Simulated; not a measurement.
in.yaml

```yaml
crystal:
  periodic: [false, false, false]
  atoms:
    - {symbol: W, position_ang: [0.000000, -0.170624, 1.409222]}
    - {symbol: O, position_ang: [0.000000, -0.279768, -0.381991]}
    - {symbol: H, position_ang: [0.000000, 0.450392, -1.027231]}
basis:
  gaussian: {orbitals: def2-SVP}
total_charge: 1
magnetization: {spin_polarized: false, initial_magnetization: 2}
correlation: {active_space: {ras: {orbitals: [9, 2, 39], electrons: 20, max_holes: 2, max_particles: 2}, fixed_orbitals: true}}
```

```sh
$ dft run in.yaml --threads 1 --pin off --events-out ev --progress --plain --max-ram 2393MiB
```

The program prints:

```
498 factors; integrals over basis functions are off by at most 8.2e-4 eV
mean field evaluation 1: about -3839.3436 eV, gradient 6.5e1 eV
mean field evaluation 2: about -3839.3489 eV, gradient 6.5e1 eV
mean field evaluation 4: about -3848.0332 eV, gradient 5.2e0 eV
mean field evaluation 8: about -3848.2713 eV, gradient 3.6e-1 eV
mean field evaluation 16: about -3848.2880 eV, gradient 9.4e-2 eV
mean field evaluation 32: about -3847.8181 eV, gradient 8.1e0 eV
mean field evaluation 64: about -3848.2622 eV, gradient 4.4e-1 eV
mean field evaluation 96: about -3848.3066 eV, gradient 1.3e-1 eV
mean field evaluation 128: about -3848.2570 eV, gradient 1.5e0 eV
mean field evaluation 160: about -3848.3270 eV, gradient 1.5e-1 eV
mean field evaluation 192: about -3848.3253 eV, gradient 2.4e-1 eV
mean field evaluation 224: about -3848.1359 eV, gradient 5.0e-4 eV
mean field evaluation 256: about -3842.9919 eV, gradient 2.2e0 eV
mean field evaluation 288: about -3848.1350 eV, gradient 9.8e-2 eV
mean field evaluation 320: about -3848.2788 eV, gradient 1.6e-1 eV
mean field evaluation 352: about -3848.3311 eV, gradient 4.1e-6 eV
mean field -3848.33113236 eV, -141.4235606215 hartree, gradient 4.1e-6 eV, S^2 2.000000; 19 other end points of the search recorded, 0 dependent functions left out
reference -3848.33113236 eV, -141.4235606215 hartree; 12, 10 occupied and 39, 41 virtual orbitals, 498 factors
state -3858.65920777 eV, -141.8031103925 hartree
Total energy: -3858.65920777 eV, -141.8031103925 hartree
```

Natural occupations: 1.9980 1.9906 1.9900 1.9894 1.9849 1.9719 1.9658 1.9657 1.9643 0.9952 0.9948 0.0299 0.0283 0.0212 0.0157 0.0109 0.0096 0.0078 0.0065 0.0060 0.0057 0.0047 0.0042 0.0042.

Ran on 1 thread of Arm Neoverse V2, shared host: 57 s wall, 0.32 GiB peak host memory.
